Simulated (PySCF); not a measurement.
**Property card for maleonitrile, `N#C/C=C\C#N`**

Maleonitrile, C4H2N2.
Atom-mapped SMILES: `[N:1]#[C:2]/[CH:3]=[CH:4]\[C:5]#[N:6]` (hydrogens: H7 on C3; H8 on C4)

Structure used (PBE0-D3(BJ)/def2-TZVP), in Å, numbered top down from 1:
```xyz
8
C4H2N2 angstrom
N      2.0409    1.5783    0.5148
C      1.4183    0.6906    0.1266
C      0.6912   -0.4207   -0.3707
C     -0.6241   -0.5906   -0.1982
C     -1.4546    0.3194    0.5042
N     -2.1591    1.0353    1.0675
H      1.2615   -1.1610   -0.9200
H     -1.1116   -1.4673   -0.6090
```

Structural features include: nitrile and C=C double bond.

From PBE0-D3(BJ)/def2-TZVP geometry optimisation, gas phase (PySCF):

```yaml
Point_group: C2v
Rotational_constants_A_B_C: 7.643, 2.624, 1.954 GHz
```

From PBE0/pcSseg-2 ground state and GIAO shieldings, non-relativistic (PySCF):

```yaml
Dipole_moment: 5.41 D
HOMO_energy: -8.92 eV
LUMO_energy: -3.14 eV
HOMO–LUMO_gap: 5.78 eV
Lowest_Hirshfeld_atomic_charge: -0.18 e on N1/N6
Highest_Hirshfeld_atomic_charge: +0.09 e on C2/C5/H7/H8
13C_chemical_shifts_computed_TMS_as_zero_by_class: 128.8 (C3/C4), 121.9 (C2/C5) ppm
1H_chemical_shifts_computed_TMS_as_zero_by_class: 6.08 (H7/H8) ppm
Isotropic_shieldings_of_nuclei_other_than_C_and_H_by_class: -81 (N1/N6) ppm
Mayer_bond_orders_between_heavy_atoms: N1–C2 2.96, C2–C3 1.04, C3–C4 1.73, C4–C5 1.04, C5–N6 2.96
```

B3LYP/pcJ-2 indirect spin-spin coupling, non-relativistic, gas phase (PySCF):

```yaml
Largest_of_the_computed_one-bond_spin–spin_couplings_means_over_like_bonds: 13C–1H +184.1 (C3–H7 and 1 like it), 13C–13C +90.0 (C2–C3 and 1 like it), 13C–13C +84.1 (C3–C4), 15N–13C -19.8 (N1–C2 and 1 like it) Hz
```

Monoisotopic mass from the formula: 78.0218 u.

The dipole equals about 18.0 × 10⁻³⁰ C·m (1 D = 3.33564 × 10⁻³⁰ C·m). Point group C2v permits a dipole; with 5.41 D the species has a pure rotational spectrum. With B = h/(8π²I), that is 505.379 GHz u Å² over I, the principal moments of inertia are 66.1, 192.6 and 258.7 u Å² (most abundant isotopes); the inertial defect Ic − Ia − Ib is 0.0 u Å² (zero for a rigid planar frame, negative otherwise). The rotational constants make it an asymmetric top with κ = (2B − A − C)/(A − C) = -0.76, nearer the prolate limit (−1).

Isolated species at its PBE0-D3(BJ)/def2-TZVP geometry, gas phase.

For the geometry optimisation (PBE0-D3(BJ)/def2-TZVP), hardware: one thread of an Arm Neoverse N1, shared host. Cost: 2.5 min of wall time, 0.82 GiB resident at most.
